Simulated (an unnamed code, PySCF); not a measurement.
C-H bond dissociation enthalpy at 298 K: 5 cases among organics with oxygen, in kcal/mol, species as SMILES. Set-up: frozen cores in correlated levels; 6-31G* and kin with 6d, 5d where marked; non-relativistic; UHF or UKS for open shells; spin-orbit terms left out; no dispersion term unless named. CBS marks a two-point X^-3 extrapolation of the correlation energy; Hartree-Fock from the larger set. [CCSD(T)-MP2]/basis is that difference in the basis named. First-principles rows: single points at B3LYP-D3(BJ) geometries (unnamed code), with unscaled harmonic terms from B3LYP/6-31G* (unnamed code) at its own minima.

Coupled cluster (unnamed code) is a level with limits of its own, used here on species with T1 under 0.025 (0.045 for open shells) and stable references: (a) RI-MP2/CBS(aug-cc-pVTZ,aug-cc-pVQZ)+[CCSD(T)-MP2]/aug-cc-pVTZ; (b) RI-MP2/CBS(cc-pVTZ,cc-pVQZ)+[CCSD(T)-MP2]/cc-pVTZ; (c) CCSD(T)/CBS(cc-pVTZ,cc-pVQZ).

```json
[
 {"species": "C(O)#C, to [C]#CO + H atom", "atoms": "5", "coupled cluster": "127.7 (c)", "difference of B3LYP/STO-3G (unnamed code)": "17.7", "difference of BP86/6-31G* (5d) (PySCF)": "-5.9", "difference of B3LYP/6-31G* (unnamed code)": "-6.5", "difference of B3LYP/def2-TZVPD (unnamed code)": "-4.4", "difference of B2PLYP-D3(BJ)/def2-TZVPD (unnamed code + dftd3)": "-2.4"},
 {"species": "O=CO, to O=[C]O + H atom", "atoms": "5", "coupled cluster": "100.6 (a)", "difference of B3LYP/STO-3G (unnamed code)": "10.6", "difference of BP86/6-31G* (5d) (PySCF)": "-2.1", "difference of B3LYP/6-31G* (unnamed code)": "-2.4", "difference of B3LYP/def2-TZVPD (unnamed code)": "-3.4", "difference of B2PLYP-D3(BJ)/def2-TZVPD (unnamed code + dftd3)": "-3.5"},
 {"species": "C1CO1, to [CH]1CO1 + H atom", "atoms": "7", "coupled cluster": "104.7 (b)", "difference of B3LYP/STO-3G (unnamed code)": "18.9", "difference of BP86/6-31G* (5d) (PySCF)": "-3.2", "difference of B3LYP/6-31G* (unnamed code)": "-3.2", "difference of B3LYP/def2-TZVPD (unnamed code)": "-3.6", "difference of B2PLYP-D3(BJ)/def2-TZVPD (unnamed code + dftd3)": "-3.4"},
 {"species": "CC(C)CCO, to [CH2]C(C)CCO + H atom", "atoms": "18", "coupled cluster": "102.3 (b)", "difference of B3LYP/STO-3G (unnamed code)": "27.9", "difference of BP86/6-31G* (5d) (PySCF)": "-0.6", "difference of B3LYP/6-31G* (unnamed code)": "-1.7", "difference of B3LYP/def2-TZVPD (unnamed code)": "-3.6", "difference of B2PLYP-D3(BJ)/def2-TZVPD (unnamed code + dftd3)": "-3.0"},
 {"species": "OCCC(C)C, to C[C](C)CCO + H atom", "atoms": "18", "coupled cluster": "97.4 (b)", "difference of B3LYP/STO-3G (unnamed code)": "22.6", "difference of BP86/6-31G* (5d) (PySCF)": "-4.3", "difference of B3LYP/6-31G* (unnamed code)": "-4.8", "difference of B3LYP/def2-TZVPD (unnamed code)": "-5.8", "difference of B2PLYP-D3(BJ)/def2-TZVPD (unnamed code + dftd3)": "-4.1"}
]
```

```csv
level,cases,mean signed difference,mean absolute difference,median absolute difference,largest absolute difference
B3LYP/STO-3G (unnamed code),5,19.54,19.54,18.90,27.9
BP86/6-31G* (5d) (PySCF),5,-3.22,3.22,3.20,5.9
B3LYP/6-31G* (unnamed code),5,-3.72,3.72,3.20,6.5
B3LYP/def2-TZVPD (unnamed code),5,-4.16,4.16,3.60,5.8
B2PLYP-D3(BJ)/def2-TZVPD (unnamed code + dftd3),5,-3.28,3.28,3.40,4.1
```

B3LYP/STO-3G lies above in 5 of 5 cases and within 2 kcal/mol in 0; mean signed difference 19.54 kcal/mol, mean absolute 19.54 kcal/mol (15.73 over the 3 cases of up to 7 atoms, 25.25 over the larger). These figures hold for the species listed.

How the rows were picked: cases drawn at random among the computed members of the class with clean coupled-cluster diagnostics. The batch they came from held 25 cases of this property in the class: 4 with a tabulated value, 18 with clean coupled cluster alone, 3 with neither, which enter no statistics. The levels are drawn from those run on every case listed, the commonest habits more often. No case is left out for the size of its miss. Left out are saddle points of the reference geometry, anions that the best level run finds unbound, excited spin states, species near biochemistry, 298 K rows of species without real B3LYP wavenumbers, cases with under five habitual levels, runs that failed or that the program found above a lower state of the same kind, table entries that another table contradicts, and a share of species set aside by lot.
